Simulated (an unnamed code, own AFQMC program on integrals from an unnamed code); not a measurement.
**Breaking Si3–H5 in CH2ClNSi, singlet**

```xyz
6

N     0.7192   -2.1966    0.8753
C     0.4158   -1.1527    0.4719
Si   -0.0510    0.5257   -0.1676
Cl   -1.9058    0.3863   -1.0350
H     0.9587    0.9201   -1.1790
H    -0.0949    1.4532    0.9881
```

Products: CHClNSi (doublet; N–C–SiH–Cl) and H (doublet), each relaxed with PBE0/def2-SVP like the molecule; electronic energies without zero-point terms. Determinants: RHF, UHF and UHF in that order.

Basis def2-TZVP. Only valence electrons are correlated. Integrals, coupled cluster, full CI and functionals: unnamed code; the random walks run on the same integrals in our own AFQMC program. ph-AFQMC/CISD is guided by a CISD state made of CCSD amplitudes; releasing the constraint for a short imaginary time cuts its bias at the price of noise, slowly where states lie close. Error bars are statistical, one sigma. The errors of all members are added in quadrature.

No full CI on the walks' own integrals is used here. The released AFQMC energy serves as the reference, which it does only where one determinant dominates, the energy is flat over the last release times and near the phaseless one (40 meV or 2 meV an electron, half that with transition metals). On small molecules, where full CI could be run and the noise was under 10 meV, such values lay within 10 meV of it in 19 cases of 20, a flattering rate, since the rule was set on those same cases; what remains of the bias isn't in the error bar. Each member takes its own surest rung, up to full CI.

The best estimate is CCSD(T) at the basis-set limit (CBS: def2-TZVPP and def2-QZVPP, with their diffuse functions for anions and beside diffuse sets, CCSD(T) itself extrapolated) plus the step from CCSD(T) to AFQMC with the constraint released in def2-TZVP. Rows without CBS are in def2-TZVP; B2PLYP and the wave-function rows carry a basis error of their own. Core correlation and relativity beyond core potentials are missing, and ± holds the sampling alone.

Cautions: CH₂ClNSi (singlet): the released value is read at 1.00 1/Eh with a noise of 13 meV, more than in the cases checked (meV from the phaseless value at times in 1/Eh: -17 ± 11 at 0.24, -10 ± 11 at 0.50, -26 ± 13 at 1.00); CHClNSi (doublet): unrestricted determinant slightly spin contaminated (⟨S²⟩ 0.82 against 0.75), the released value is read at 1.00 1/Eh with a noise of 13 meV, more than in the cases checked (meV from the phaseless value at times in 1/Eh: -21 ± 9 at 0.24, -25 ± 10 at 0.50, -11 ± 13 at 1.00).

```
 level  bond energy (kcal/mol)
  PBE0                    90.9
 B3LYP                    93.8
B2PLYP                    94.0
```

(1) From these cheaper values, estimate the bond energy at the level of the best estimate.

(1) 97.3 ± 0.4 kcal/mol (best estimate, highest rung released AFQMC).

```csv
level,bond energy (kcal/mol),error against the best estimate (kcal/mol)
HF,76.9,-20.3 ± 0.4
MP2,95.5,-1.8 ± 0.4
CCSD,94.3,-3.0 ± 0.4
CCSD(T),94.2,-3.0 ± 0.4
ph-AFQMC/CISD,93.8 ± 0.3,-3.5 ± 0.5
released AFQMC,94.2 ± 0.4,-3.1
HF/CBS,77.1,-20.2 ± 0.4
MP2/CBS,99.3,2.1 ± 0.4
CCSD(T)/CBS,97.4,0.1 ± 0.4
PBE,89.1,-8.2 ± 0.4
r2SCAN,90.8,-6.5 ± 0.4
wB97M-V,96.8,-0.5 ± 0.4
```

Correlation beyond CCSD(T) changes it by less than twice the noise. Going to the basis-set limit adds 3.1 kcal/mol at CCSD(T). The perturbative (T) step is worth −0.1 kcal/mol. The functionals spread over 7.7 kcal/mol; wB97M-V comes nearest and PBE is 8.2 kcal/mol too low.

Best estimates are given only where the step beyond CCSD(T) is under 0.3 eV and no member's determinant is very poor (T1 over 0.05, or 0.07 for open shells, ⟨S²⟩ too high by 0.3, two states mixed), so the hardest cases are missing from such tables.

The functionals ran in a triple-zeta set and keep a basis error of their own, a few kJ/mol for each bond in atomization energies and more for double hybrids, so close places among them and the extrapolated levels can swap.

Each member of a difference takes its own highest rung, so a best estimate needn't equal the limit plus the step of one row. Released energies are given only where the last usable release times agree within the noise; a slower fall can still hide under it.

Cost (inputs of 5 to 6 atoms), on one thread of AMD EPYC 7R13 (Zen 3): PBE/def2-TZVP in the unnamed code (2 runs), 4.5 to 4.8 s each on one thread; B3LYP/def2-TZVP in the unnamed code (2 runs), 6 to 6.5 s each on one thread; B2PLYP/def2-TZVP in the unnamed code (2 runs), 9.5 s each on one thread; r2SCAN/def2-TZVP in the unnamed code (2 runs), 9 to 10 s each on one thread; CCSD(T)/def2-TZVP in the unnamed code (2 runs), 4.2 to 54 s each on one NVIDIA H100 GPU, with one thread. Each time covers all that its run computed. The hosts and some GPUs were shared, so the times are rough. The unnamed code was a development build.
